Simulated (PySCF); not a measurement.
# Building multiplets from coupling constants

Molfile (atoms numbered from 1):
```
C5H11N
     RDKit          3D

 17 16  0  0  0  0  0  0  0  0999 V2000
    3.0211    0.0514    0.1342 C   0  0  0  0  0  0  0  0  0  0  0  0
    1.6070    0.5281    0.1293 C   0  0  0  0  0  0  0  0  0  0  0  0
    0.5633   -0.2126   -0.2027 C   0  0  0  0  0  0  0  0  0  0  0  0
   -0.8543    0.2584   -0.1981 C   0  0  0  0  0  0  0  0  0  0  0  0
   -1.7069   -0.5462    0.8035 C   0  0  0  0  0  0  0  0  0  0  0  0
   -3.1033   -0.1594    0.8608 N   0  0  0  0  0  0  0  0  0  0  0  0
    3.0832   -0.9905   -0.1696 H   0  0  0  0  0  0  0  0  0  0  0  0
    3.6233    0.6528   -0.5464 H   0  0  0  0  0  0  0  0  0  0  0  0
    3.4496    0.1526    1.1309 H   0  0  0  0  0  0  0  0  0  0  0  0
    1.4655    1.5629    0.4161 H   0  0  0  0  0  0  0  0  0  0  0  0
    0.7050   -1.2476   -0.4881 H   0  0  0  0  0  0  0  0  0  0  0  0
   -0.8960    1.3198    0.0602 H   0  0  0  0  0  0  0  0  0  0  0  0
   -1.2840    0.1335   -1.1981 H   0  0  0  0  0  0  0  0  0  0  0  0
   -1.6694   -1.6068    0.5396 H   0  0  0  0  0  0  0  0  0  0  0  0
   -1.2887   -0.4313    1.8073 H   0  0  0  0  0  0  0  0  0  0  0  0
   -3.1868    0.8179    1.1219 H   0  0  0  0  0  0  0  0  0  0  0  0
   -3.5355   -0.2711   -0.0510 H   0  0  0  0  0  0  0  0  0  0  0  0
  1  2  1  0
  2  3  2  0
  3  4  1  0
  4  5  1  0
  5  6  1  0
  1  7  1  0
  1  8  1  0
  1  9  1  0
  2 10  1  0
  3 11  1  0
  4 12  1  0
  4 13  1  0
  5 14  1  0
  5 15  1  0
  6 16  1  0
  6 17  1  0
M  END
```

All values are calculated (PySCF 2.14): shielding tensors at PBE0/pcSseg-1 (GIAO), J couplings at B3LYP/pcJ-1 (spin–dipole term only in couplings to heteroatoms), GFN2-xTB geometry. One averaged value for each set of equivalent atoms, no relativistic terms, one conformer, isolated molecule.

Chemical shifts δ = σref − σ; $^{13}$C (σ = 186.93 ppm) and $^{1}$H (σ = 31.72 ppm) against TMS, all at this level.

Spectrometer: 400 MHz for $^{1}$H. First-order analysis; couplings under 1 Hz (under 4 Hz in carbon signals) are ignored, and nearly equal couplings are merged; the smaller ones broaden or split the lines further.

Task: What pattern does C1 show in the proton-coupled $^{13}$C spectrum?

Result: A quartet of doublets of doublets at δ 22.1: 131.8 Hz to H7/H8/H9 (3 × $^{1}$H, 1 bond away), 7.9 Hz to H11 (1 × $^{1}$H, 3 bonds away), 5.8 Hz to H10 (1 × $^{1}$H, 2 bonds away). Lines in Hz from the centre (relative intensity): +204.6 (1), +198.8 (1), +196.7 (1), +190.8 (1), +72.8 (3), +67.0 (3), +64.8 (3), +59.0 (3), -59.0 (3), -64.8 (3), -67.0 (3), -72.8 (3), -190.8 (1), -196.7 (1), -198.8 (1), -204.6 (1). The outer lines are 409.1 Hz apart, the sum of the couplings kept, or 4.067 ppm at this field.

Task: What pattern does H14/H15 show ($^{1}$H)?

Result: A triplet at δ 2.69: 7.2 Hz to H12/H13 (2 × $^{1}$H, 3 bonds away). Lines in Hz from the centre (relative intensity): +7.2 (1), +0.0 (2), -7.2 (1). The outer lines are 14.4 Hz apart, the sum of the couplings kept, or 0.036 ppm at this field.

Task: What pattern does C3 show in the proton-coupled $^{13}$C spectrum?

Result: A doublet of quartets of triplets at δ 136.1: 155.6 Hz to H11 (1 × $^{1}$H, 1 bond away), 7.1 Hz to H7/H8/H9 (3 × $^{1}$H, 3 bonds away), 5.7 Hz to H12/H13 (2 × $^{1}$H, 2 bonds away). Lines in Hz from the centre (relative intensity): +94.2 (1), +88.5 (2), +87.0 (3), +82.8 (1), +81.3 (6), +80.0 (3), +75.7 (3), +74.2 (6), +72.8 (1), +68.5 (3), +67.2 (2), +61.5 (1), -61.5 (1), -67.2 (2), -68.5 (3), -72.8 (1), -74.2 (6), -75.7 (3), -80.0 (3), -81.3 (6), -82.8 (1), -87.0 (3), -88.5 (2), -94.2 (1). The outer lines are 188.3 Hz apart, the sum of the couplings kept, or 1.872 ppm at this field.

The OH or NH signal is concentration- and solvent-dependent in practice; the value given is the gas-phase one. Unscaled 3J(H,H) at this level run about 10 % above measured values. Couplings across =CH–CH2 type bonds come from one rotamer and its mirror image, and can be 1–2 Hz further off. Chain 3J(H,H) values assume equally populated staggered rotamers: (2 J gauche + J anti)/3.

Wall time of the runs with 17 atoms in the input: PBE0/pcSseg-1 NMR shielding, 54 s; B3LYP/pcJ-1 indirect spin-spin coupling, 96 s. They ran on one thread (processor not recorded). The times give a sense of scale, and aren't a controlled comparison.
